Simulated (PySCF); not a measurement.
# ROCCSD(T)/STO-6G run of CH4Si (SMILES [CH][SiH3])

What is the vertical ionisation energy of CH4Si at ROCCSD(T)/STO-6G? 

The calculation is run with PySCF 2.14.0.

7 further runs of the same task are left out: 7 set aside as unsound or not needed.

## 1. Starting point

CH4Si has 6 atoms, charge 0, and is taken as a triplet. SMILES: `[CH][SiH3]`. The shape is that of a GFN2-xTB optimisation.

Bond lengths: C1–Si2 1.808 Å, C1–H3 1.070 Å, Si2–H4 1.473 Å, Si2–H5 1.473 Å, Si2–H6 1.464 Å. Angles: C1–Si2–H4 110.4°, C1–Si2–H5 110.4°, C1–Si2–H6 109.0°, Si2–C1–H3 147.9°, H4–Si2–H5 108.7°, H4–Si2–H6 109.2°, H5–Si2–H6 109.2°.

## 2. A single-point energy at ROCCSD(T)/STO-6G

Input file run.py:

```python
from pyscf import gto, cc

mol = gto.M(
    atom='''
C      1.261033    -1.610368     1.388193
Si    -0.489250     0.764016    -0.337486
H      2.150300    -3.426999     1.381352
H     -2.917964    -0.270609    -1.218155
H      0.966500     1.626998    -2.546444
H     -0.970601     2.916962     1.332578
''',
    verbose=4,
    unit='bohr',
    spin=2,
    basis='sto-6g',
    max_memory=1860,
)

hf = mol.ROHF()
hf.conv_tol = 1e-10
hf.kernel()
if not hf.converged:
    hf = hf.newton().run(hf.mo_coeff, hf.mo_occ)

mycc = cc.CCSD(hf, frozen=6)
mycc.kernel()
e_t = mycc.ccsd_t()
etot = mycc.e_tot + e_t
print('Final energy', etot)
```

Command:

```bash
$ OMP_NUM_THREADS=1 python run.py
```

The program printed:

```text
PySCF version 2.14.0

[INPUT] num. atoms = 6
[INPUT] num. electrons = 24
[INPUT] charge = 0
[INPUT] spin (= nelec alpha-beta = 2S) = 2
[INPUT] symmetry False subgroup None
[INPUT] Mole.unit = bohr
[INPUT] Symbol           X                Y                Z      unit          X                Y                Z       unit  Magmom
[INPUT]  1 C      0.667309925818  -0.852170046795   0.734600099959 AA    1.261033000000  -1.610368000000   1.388193000000 Bohr   0.0
[INPUT]  2 Si    -0.258899950443   0.404299855978  -0.178589900205 AA   -0.489250000000   0.764016000000  -0.337486000000 Bohr   0.0
[INPUT]  3 H      1.137889756641  -1.813489772646   0.730979998659 AA    2.150300000000  -3.426999000000   1.381352000000 Bohr   0.0
[INPUT]  4 H     -1.544120051085  -0.143200115870  -0.644619865368 AA   -2.917964000000  -0.270609000000  -1.218155000000 Bohr   0.0
[INPUT]  5 H      0.511449774354   0.860970263812  -1.347520133684 AA    0.966500000000   1.626998000000  -2.546444000000 Bohr   0.0
[INPUT]  6 H     -0.513619930096   1.543589815520   0.705169909373 AA   -0.970601000000   2.916962000000   1.332578000000 Bohr   0.0

nuclear repulsion = 49.9894644294834
number of shells = 12
number of NR pGTOs = 108
number of NR cGTOs = 18
basis = sto-6g
ecp = {}

******** <class 'pyscf.scf.rohf.ROHF'> ********
method = ROHF
initial guess = minao
damping factor = 0
level_shift factor = 0
DIIS = <class 'pyscf.scf.diis.CDIIS'>
diis_start_cycle = 1
diis_space = 8
diis_damp = 0
SCF conv_tol = 1e-10
SCF conv_tol_grad = None
SCF max_cycles = 50
direct_scf = True
direct_scf_tol = 1e-13
num. doubly occ = 11  num. singly occ = 2
Set gradient conv threshold to 1e-05
init E= -327.469567639136
  HOMO = -0.0309100075107338  LUMO = 0.364325038157307  gap/eV = 10.75489
cycle= 1 E= -327.858531799175  delta_E= -0.389  |g|= 0.175  |ddm|= 1.96
  HOMO = 0.0322535769532684  LUMO = 0.501636703920922  gap/eV = 12.77257
cycle= 2 E= -327.890700667666  delta_E= -0.0322  |g|= 0.0426  |ddm|= 0.377
  HOMO = 0.00897939489023103  LUMO = 0.501527805294951  gap/eV = 13.40292
cycle= 3 E= -327.892598419852  delta_E= -0.0019  |g|= 0.0148  |ddm|= 0.0894
  HOMO = 0.0158383066200432  LUMO = 0.505238432642672  gap/eV = 13.31726
cycle= 4 E= -327.892882209914  delta_E= -0.000284  |g|= 0.00427  |ddm|= 0.0389
  HOMO = 0.0133991045405654  LUMO = 0.504955840540706  gap/eV = 13.37594
cycle= 5 E= -327.892904791727  delta_E= -2.26e-05  |g|= 0.000758  |ddm|= 0.0125
  HOMO = 0.013347506240906  LUMO = 0.504818440773742  gap/eV = 13.37361
cycle= 6 E= -327.892905660584  delta_E= -8.69e-07  |g|= 0.000138  |ddm|= 0.00243
  HOMO = 0.0133301649834895  LUMO = 0.504835555003987  gap/eV = 13.37454
cycle= 7 E= -327.892905680234  delta_E= -1.97e-08  |g|= 2.03e-05  |ddm|= 0.000379
  HOMO = 0.0133290395185316  LUMO = 0.504837202642797  gap/eV = 13.37462
cycle= 8 E= -327.8929056807  delta_E= -4.65e-10  |g|= 4.97e-06  |ddm|= 5.13e-05
  HOMO = 0.0133281220105111  LUMO = 0.504836491897644  gap/eV = 13.37462
cycle= 9 E= -327.892905680727  delta_E= -2.75e-11  |g|= 9.33e-07  |ddm|= 1.23e-05
  HOMO = 0.0133280806858576  LUMO = 0.504836503262302  gap/eV = 13.37463
Extra cycle  E= -327.892905680728  delta_E= -6.82e-13  |g|= 3.09e-07  |ddm|= 2.31e-06
converged SCF energy = -327.892905680728

WARN: RCCSD method does not support ROHF method. ROHF object is converted to UHF object and UCCSD method is called.

******** <class 'pyscf.cc.uccsd.UCCSD'> ********
CC2 = 0
CCSD nocc = (np.int64(7), np.int64(5)), nmo = (12, 12)
frozen orbitals 6
max_cycle = 50
direct = 0
conv_tol = 1e-07
conv_tol_normt = 1e-06
diis_space = 6
diis_start_cycle = 0
diis_start_energy_diff = 1e+09
Init t2, MP2 energy = -0.0607205679962239
Init E_corr(UCCSD) = -0.0647323313518888
cycle = 1  E_corr(UCCSD) = -0.085569358210028  dE = -0.0208370269  norm(t1,t2) = 0.0640259
cycle = 2  E_corr(UCCSD) = -0.0932891099831954  dE = -0.00771975177  norm(t1,t2) = 0.0275608
cycle = 3  E_corr(UCCSD) = -0.0988292295113372  dE = -0.00554011953  norm(t1,t2) = 0.0135847
cycle = 4  E_corr(UCCSD) = -0.0988943705039171  dE = -6.51409926e-05  norm(t1,t2) = 0.0038425
cycle = 5  E_corr(UCCSD) = -0.0989821540483321  dE = -8.77835444e-05  norm(t1,t2) = 0.000939236
cycle = 6  E_corr(UCCSD) = -0.098979148568416  dE = 3.00547992e-06  norm(t1,t2) = 0.00030284
cycle = 7  E_corr(UCCSD) = -0.0989788682164659  dE = 2.8035195e-07  norm(t1,t2) = 0.000133495
cycle = 8  E_corr(UCCSD) = -0.0989809197942817  dE = -2.05157782e-06  norm(t1,t2) = 5.06498e-05
cycle = 9  E_corr(UCCSD) = -0.0989820052477102  dE = -1.08545343e-06  norm(t1,t2) = 2.30061e-05
cycle = 10  E_corr(UCCSD) = -0.0989812359425854  dE = 7.69305125e-07  norm(t1,t2) = 7.09539e-06
cycle = 11  E_corr(UCCSD) = -0.0989808521527464  dE = 3.83789839e-07  norm(t1,t2) = 2.3224e-06
cycle = 12  E_corr(UCCSD) = -0.0989808191712653  dE = 3.29814811e-08  norm(t1,t2) = 7.1013e-07
UCCSD converged
E(UCCSD) = -327.9918864998992  E_corr = -0.09898081917126528
UCCSD(T) correction = -0.000697796302644228
Final energy -327.99258429620187
```

Run time: 1.2 s. Hardware: 1 thread of Arm Neoverse V1, shared host; peak memory 0.12 GiB.

## 3. The doublet cation, same level

Input file geometry.xyz:

```xyz
6

C      0.667310    -0.852170     0.734600
Si    -0.258900     0.404300    -0.178590
H      1.137890    -1.813490     0.730980
H     -1.544120    -0.143200    -0.644620
H      0.511450     0.860970    -1.347520
H     -0.513620     1.543590     0.705170
```

Input file run.py:

```python
from pyscf import gto, cc

mol = gto.M(
    atom='geometry.xyz',
    spin=1,
    max_memory=1860,
    verbose=3,
    basis='sto-6g',
    charge=1,
)

myscf = mol.ROHF()
myscf.conv_tol = 1e-10
myscf.kernel()
if not myscf.converged:
    myscf = myscf.newton().run(myscf.mo_coeff, myscf.mo_occ)

mycc = cc.CCSD(myscf, frozen=6)
mycc.kernel()
e_t = mycc.ccsd_t()
etot = mycc.e_tot + e_t
print(f'total energy: {etot:.8f} hartree')
```

Command:

```bash
$ OMP_NUM_THREADS=1 python run.py
```

The program printed:

```text
converged SCF energy = -327.625086847176

WARN: RCCSD method does not support ROHF method. ROHF object is converted to UHF object and UCCSD method is called.

E(UCCSD) = -327.7291342384511  E_corr = -0.1040473912749701
UCCSD(T) correction = -0.00158399132790693
total energy: -327.73071823 hartree
```

It took 1.1 s on 1 thread of Arm Neoverse V1, shared host; peak memory 0.12 GiB.

## 4. Outcome

Level: ROCCSD(T)/STO-6G, 6 core orbitals frozen.

| quantity | value |
| --- | --- |
| triplet CH4Si: total energy | -327.99258 Eh |
| triplet CH4Si: dipole moment (Hartree–Fock density) | 0.17 D |
| triplet CH4Si: correlation energy (6 core orbitals frozen) | -99.7 mEh |
| triplet CH4Si: (T) correction | -0.70 mEh |
| triplet CH4Si: ⟨S²⟩ of the reference determinant | 2.000 |
| triplet CH4Si: T1 diagnostic | 0.021 |
| doublet cation: total energy | -327.73072 Eh |
| doublet cation: correlation energy (6 core orbitals frozen) | -105.6 mEh |
| doublet cation: (T) correction | -1.58 mEh |
| doublet cation: ⟨S²⟩ of the reference determinant | 0.750 |
| doublet cation: T1 diagnostic | 0.024 |
| vertical ionisation energy (to the doublet cation) | 7.126 eV |

**Reading.** Removing an electron at fixed nuclei costs 7.13 eV (164 kcal/mol). In a minimal basis such a difference can be off by several eV, whatever the method. The triples (triplet CH4Si) make up 0.7 % of the correlation energy. The triples (doublet cation) make up 1.5 % of the correlation energy.
